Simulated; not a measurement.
Molecular dynamics of FH3Si

Input:

```yaml
crystal:
  periodic: [false, false, false]
  atoms:
    - { symbol: Si, position_ang: [0.187428, 0.000446, -0.422109] }
    - { symbol: F, position_ang: [0.979652, 0.000238, 1.426746] }
    - { symbol: H, position_ang: [1.626852, 0.001166, 0.495527] }
    - { symbol: H, position_ang: [-0.777047, 1.17033, -0.310084] }
    - { symbol: H, position_ang: [-0.773784, -1.17218, -0.310379] }
basis:
  gaussian: { orbitals: def2-SVP }
hamiltonian:
  xc: pbe
md:
  timestep: 0.5
  n_steps: 200
  ensemble: nve
  temperature: 300.0
  initial_velocities: maxwell_boltzmann
  seed: 10616
```

Run as:

```bash
$ dft run input.yaml --threads 1 --pin off --max-ram 2048MiB --backend cpu --events-out ev --progress --plain --runs-dir out
```

It starts at the highest image of a converged band, a first-order saddle point between two minima.

Output, in part (one step line in 4, the closing report, with atoms numbered from 0):

```
md step     0: t =     0.00 fs  T =   300.0 K  F+E_penalty+E_count = -10629.55278339 eV  E_kin = 0.116334 eV  conserved = -10629.43644939 eV  (23 SCF iters)
md step     4: t =     2.00 fs  T =   266.7 K  F+E_penalty+E_count = -10629.53983353 eV  E_kin = 0.103431 eV  conserved = -10629.43640292 eV  (29 SCF iters)
md step     8: t =     4.00 fs  T =   195.7 K  F+E_penalty+E_count = -10629.51222027 eV  E_kin = 0.075906 eV  conserved = -10629.43631400 eV  (29 SCF iters)
md step    12: t =     6.00 fs  T =   139.9 K  F+E_penalty+E_count = -10629.49053902 eV  E_kin = 0.054251 eV  conserved = -10629.43628804 eV  (29 SCF iters)
md step    16: t =     8.00 fs  T =   116.2 K  F+E_penalty+E_count = -10629.48136951 eV  E_kin = 0.045047 eV  conserved = -10629.43632214 eV  (23 SCF iters)
md step    20: t =    10.00 fs  T =   108.7 K  F+E_penalty+E_count = -10629.47848047 eV  E_kin = 0.042171 eV  conserved = -10629.43630982 eV  (29 SCF iters)
md step    24: t =    12.00 fs  T =   125.3 K  F+E_penalty+E_count = -10629.48486725 eV  E_kin = 0.048605 eV  conserved = -10629.43626188 eV  (21 SCF iters)
md step    28: t =    14.00 fs  T =   188.7 K  F+E_penalty+E_count = -10629.50949194 eV  E_kin = 0.073182 eV  conserved = -10629.43631014 eV  (28 SCF iters)
md step    32: t =    16.00 fs  T =   269.9 K  F+E_penalty+E_count = -10629.54106252 eV  E_kin = 0.104648 eV  conserved = -10629.43641497 eV  (29 SCF iters)
md step    36: t =    18.00 fs  T =   311.6 K  F+E_penalty+E_count = -10629.55726253 eV  E_kin = 0.120846 eV  conserved = -10629.43641616 eV  (28 SCF iters)
md step    40: t =    20.00 fs  T =   316.8 K  F+E_penalty+E_count = -10629.55914746 eV  E_kin = 0.122831 eV  conserved = -10629.43631664 eV  (27 SCF iters)
md step    44: t =    22.00 fs  T =   341.6 K  F+E_penalty+E_count = -10629.56877525 eV  E_kin = 0.132464 eV  conserved = -10629.43631153 eV  (27 SCF iters)
md step    48: t =    24.00 fs  T =   390.8 K  F+E_penalty+E_count = -10629.58792215 eV  E_kin = 0.151532 eV  conserved = -10629.43638986 eV  (26 SCF iters)
md step    52: t =    26.00 fs  T =   425.3 K  F+E_penalty+E_count = -10629.60125800 eV  E_kin = 0.164906 eV  conserved = -10629.43635234 eV  (24 SCF iters)
md step    56: t =    28.00 fs  T =   459.6 K  F+E_penalty+E_count = -10629.61455224 eV  E_kin = 0.178228 eV  conserved = -10629.43632435 eV  (27 SCF iters)
md step    60: t =    30.00 fs  T =   505.7 K  F+E_penalty+E_count = -10629.63246940 eV  E_kin = 0.196109 eV  conserved = -10629.43636016 eV  (27 SCF iters)
md step    64: t =    32.00 fs  T =   548.7 K  F+E_penalty+E_count = -10629.64914809 eV  E_kin = 0.212787 eV  conserved = -10629.43636133 eV  (26 SCF iters)
md step    68: t =    34.00 fs  T =   569.5 K  F+E_penalty+E_count = -10629.65732917 eV  E_kin = 0.220858 eV  conserved = -10629.43647116 eV  (26 SCF iters)
md step    72: t =    36.00 fs  T =   534.0 K  F+E_penalty+E_count = -10629.64340160 eV  E_kin = 0.207090 eV  conserved = -10629.43631202 eV  (27 SCF iters)
md step    76: t =    38.00 fs  T =   514.6 K  F+E_penalty+E_count = -10629.63594082 eV  E_kin = 0.199568 eV  conserved = -10629.43637299 eV  (27 SCF iters)
md step    80: t =    40.00 fs  T =   493.2 K  F+E_penalty+E_count = -10629.62758129 eV  E_kin = 0.191249 eV  conserved = -10629.43633228 eV  (26 SCF iters)
md step    84: t =    42.00 fs  T =   464.8 K  F+E_penalty+E_count = -10629.61664072 eV  E_kin = 0.180226 eV  conserved = -10629.43641517 eV  (27 SCF iters)
md step    88: t =    44.00 fs  T =   404.3 K  F+E_penalty+E_count = -10629.59311428 eV  E_kin = 0.156784 eV  conserved = -10629.43633041 eV  (27 SCF iters)
md step    92: t =    46.00 fs  T =   361.7 K  F+E_penalty+E_count = -10629.57655592 eV  E_kin = 0.140257 eV  conserved = -10629.43629905 eV  (27 SCF iters)
md step    96: t =    48.00 fs  T =   352.8 K  F+E_penalty+E_count = -10629.57320889 eV  E_kin = 0.136821 eV  conserved = -10629.43638748 eV  (26 SCF iters)
md step   100: t =    50.00 fs  T =   328.4 K  F+E_penalty+E_count = -10629.56370826 eV  E_kin = 0.127346 eV  conserved = -10629.43636273 eV  (27 SCF iters)
md step   104: t =    52.00 fs  T =   281.0 K  F+E_penalty+E_count = -10629.54536003 eV  E_kin = 0.108960 eV  conserved = -10629.43640023 eV  (26 SCF iters)
md step   108: t =    54.00 fs  T =   214.8 K  F+E_penalty+E_count = -10629.51956682 eV  E_kin = 0.083294 eV  conserved = -10629.43627276 eV  (27 SCF iters)
md step   112: t =    56.00 fs  T =   181.9 K  F+E_penalty+E_count = -10629.50692303 eV  E_kin = 0.070525 eV  conserved = -10629.43639794 eV  (27 SCF iters)
md step   116: t =    58.00 fs  T =   139.4 K  F+E_penalty+E_count = -10629.49033291 eV  E_kin = 0.054040 eV  conserved = -10629.43629248 eV  (28 SCF iters)
md step   120: t =    60.00 fs  T =   108.0 K  F+E_penalty+E_count = -10629.47829761 eV  E_kin = 0.041888 eV  conserved = -10629.43640918 eV  (27 SCF iters)
md step   124: t =    62.00 fs  T =    62.6 K  F+E_penalty+E_count = -10629.46048704 eV  E_kin = 0.024260 eV  conserved = -10629.43622745 eV  (20 SCF iters)
md step   128: t =    64.00 fs  T =    70.5 K  F+E_penalty+E_count = -10629.46368873 eV  E_kin = 0.027321 eV  conserved = -10629.43636799 eV  (28 SCF iters)
md step   132: t =    66.00 fs  T =    85.6 K  F+E_penalty+E_count = -10629.46950782 eV  E_kin = 0.033201 eV  conserved = -10629.43630647 eV  (27 SCF iters)
md step   136: t =    68.00 fs  T =   108.2 K  F+E_penalty+E_count = -10629.47838679 eV  E_kin = 0.041945 eV  conserved = -10629.43644141 eV  (28 SCF iters)
md step   140: t =    70.00 fs  T =    95.8 K  F+E_penalty+E_count = -10629.47342749 eV  E_kin = 0.037140 eV  conserved = -10629.43628717 eV  (28 SCF iters)
md step   144: t =    72.00 fs  T =   104.8 K  F+E_penalty+E_count = -10629.47696940 eV  E_kin = 0.040625 eV  conserved = -10629.43634488 eV  (27 SCF iters)
md step   148: t =    74.00 fs  T =   123.3 K  F+E_penalty+E_count = -10629.48413702 eV  E_kin = 0.047822 eV  conserved = -10629.43631530 eV  (28 SCF iters)
md step   152: t =    76.00 fs  T =   150.4 K  F+E_penalty+E_count = -10629.49473238 eV  E_kin = 0.058335 eV  conserved = -10629.43639772 eV  (27 SCF iters)
md step   156: t =    78.00 fs  T =   158.4 K  F+E_penalty+E_count = -10629.49776430 eV  E_kin = 0.061444 eV  conserved = -10629.43632079 eV  (27 SCF iters)
md step   160: t =    80.00 fs  T =   186.5 K  F+E_penalty+E_count = -10629.50860403 eV  E_kin = 0.072328 eV  conserved = -10629.43627589 eV  (24 SCF iters)
md step   164: t =    82.00 fs  T =   257.6 K  F+E_penalty+E_count = -10629.53626573 eV  E_kin = 0.099898 eV  conserved = -10629.43636816 eV  (27 SCF iters)
md step   168: t =    84.00 fs  T =   320.3 K  F+E_penalty+E_count = -10629.56058410 eV  E_kin = 0.124201 eV  conserved = -10629.43638338 eV  (27 SCF iters)
md step   172: t =    86.00 fs  T =   349.2 K  F+E_penalty+E_count = -10629.57183690 eV  E_kin = 0.135408 eV  conserved = -10629.43642861 eV  (27 SCF iters)
md step   176: t =    88.00 fs  T =   349.0 K  F+E_penalty+E_count = -10629.57163650 eV  E_kin = 0.135342 eV  conserved = -10629.43629423 eV  (27 SCF iters)
md step   180: t =    90.00 fs  T =   380.0 K  F+E_penalty+E_count = -10629.58376420 eV  E_kin = 0.147345 eV  conserved = -10629.43641936 eV  (27 SCF iters)
md step   184: t =    92.00 fs  T =   386.8 K  F+E_penalty+E_count = -10629.58631135 eV  E_kin = 0.149979 eV  conserved = -10629.43633245 eV  (27 SCF iters)
md step   188: t =    94.00 fs  T =   375.3 K  F+E_penalty+E_count = -10629.58197857 eV  E_kin = 0.145552 eV  conserved = -10629.43642687 eV  (27 SCF iters)
md step   192: t =    96.00 fs  T =   337.8 K  F+E_penalty+E_count = -10629.56725052 eV  E_kin = 0.130999 eV  conserved = -10629.43625188 eV  (25 SCF iters)
md step   196: t =    98.00 fs  T =   354.6 K  F+E_penalty+E_count = -10629.57387489 eV  E_kin = 0.137518 eV  conserved = -10629.43635654 eV  (24 SCF iters)
md step   200: t =   100.00 fs  T =   380.7 K  F+E_penalty+E_count = -10629.58401504 eV  E_kin = 0.147632 eV  conserved = -10629.43638317 eV  (24 SCF iters)
Total energy: -10629.58404100 eV, -390.6300085161 hartree
Atom 0 at     0.115076    -0.002684    -0.608262 Å, force    -0.010941     0.078550     0.531137 eV/Å
Atom 1 at     1.092386     0.000038     1.663971 Å, force    -0.320448    -0.040800    -0.222229 eV/Å
Atom 2 at     1.749107     0.061230     0.985378 Å, force     0.335650     0.011927    -0.108019 eV/Å
Atom 3 at    -0.853183     1.091092    -0.141383 Å, force     0.009614     0.189418    -0.127907 eV/Å
Atom 4 at    -0.928792    -1.062024    -0.253444 Å, force    -0.013875    -0.239096    -0.072982 eV/Å
Dipole moment:     0.206203     0.015206    -0.056464 e Å
```

The run went to its last step. The conserved energy stayed within 0.045 meV per atom of its start (net change 0.013 meV per atom), so the integration is sound. A run of 0.1 ps of so small a system gives no equilibrium averages. The orbitals stay closed-shell, which can raise the energy where a bond breaks towards radicals; this wasn't checked here.

Between its relaxed ends the band would form F2–H3 and break Si1–F2, Si1–H3. These pairs go: F2–H3 1.13 → 0.95 Å, Si1–F2 2.01 → 2.47 Å, Si1–H3 1.71 → 2.28 Å. In the last frame they stand as after the step (other bonds may differ from the relaxed reactants and products). It ends as FH + H2Si. Pairs count as bonded within 1.25 times the sum of covalent radii (0.12 Å more for H–H).

Last frame:

```xyz
5
Properties=species:S:1:pos:R:3
Si 0.115 -0.003 -0.608
F 1.092 0.000 1.664
H 1.749 0.061 0.985
H -0.853 1.091 -0.141
H -0.929 -1.062 -0.253
```

Time of the run: 2.5 min on 1 thread of Arm Neoverse V1, with other jobs on the host, peak memory 0.085 GiB.
